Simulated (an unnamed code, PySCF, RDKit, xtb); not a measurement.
**Solving CH4S2, step by step**

Only the formula CH4S2 is given. Aim: find the structure of lowest free energy at 298.15 K, then its properties.

The funnel: GFN2-xTB relaxations, single points with a density functional, relaxations at BLYP-D3(BJ)/def2-SVP, harmonic vibrations, and a last energy at a higher level. All values are calculated.

4 further runs of the same task are left out: 4 set aside as unsound or not needed.

## 1. Drawing up candidates

All bonding patterns within simple valence rules are listed by program: one Lewis structure each, at most two rings and one unusual centre or charged pair. O–O, O–halogen and N–halogen bonds and N–N–N chains are not drawn. That gives 5 candidates.

```csv
label,SMILES,spin
c286,CSS,singlet
c559,C=[SH]S,singlet
c561,C1[SH]=[SH]1,singlet
c935,SCS,singlet
c966,C[SH]=S,singlet
```

Candidates are built by distance geometry, with a force field where one applies, in up to four conformers (letters a to d). 16 starts with atoms placed at random are added, to find patterns that the rules miss.

Q: Predict the outcome of this search (final energies at CCSD(T)/def2-TZVP).

| quantity | value |
| --- | --- |
| lowest structure found | CSS, singlet, C1 |
| next finalist | SCS, singlet, 5.1 kcal/mol higher in G |
| share at equilibrium, among the finalists | 100.0 % |
| harmonic wavenumbers, lowest and highest (BLYP-D3(BJ)/def2-SVP) | 167 and 3069 cm⁻¹ |
| rotational constants, same geometry | 0.5362, 0.1398, 0.1161 cm⁻¹ |
| dipole moment (PBE0/def2-TZVPD) | 1.80 D |
| HOMO energy (PBE0/def2-TZVPD) | -7.03 eV |
| LUMO energy (PBE0/def2-TZVPD) | -1.17 eV |
| HOMO–LUMO gap (PBE0/def2-TZVPD) | 5.87 eV |
| lowest excitation (TD-CAM-B3LYP/def2-SVPD) | 4.32 eV (f = 0.004) |
| strongest of the states computed, same level | 7.49 eV (f = 0.225) |
| lowest triplet excitation, same level, Tamm-Dancoff | 3.62 eV |
| vertical ionisation energy | 9.19 eV |
| vertical electron affinity | -0.40 eV (unbound: the value depends on the basis) |
| vertical triplet less singlet | +3.60 eV |

The lowest structure found is `CSS`. The margin of 5.1 kcal/mol over the next finalist is beyond the usual error of the last level; it says nothing of structures that weren't ranked. GFN2-xTB, HF/STO-3G, r2SCAN-D4/def2-SVP, BLYP-D3(BJ)/def2-SVP, HF/def2-TZVP and MP2/def2-TZVP already put its bonding pattern lowest among the structures in one piece. 2 minima inside the window were never screened. Measured dipole moment: 1.796 D (NIST CCCBDB Release 22 (SRD 101), experimental dipoles); the calculated dipole moment, 1.80 D, differs by +0.00 D. The search is not exhaustive (a finite list of starts, one conformer a finalist), so a lower isomer can't be ruled out. Patterns outside the rules of the enumeration were met only by chance.

One program was a development build of the unnamed code.
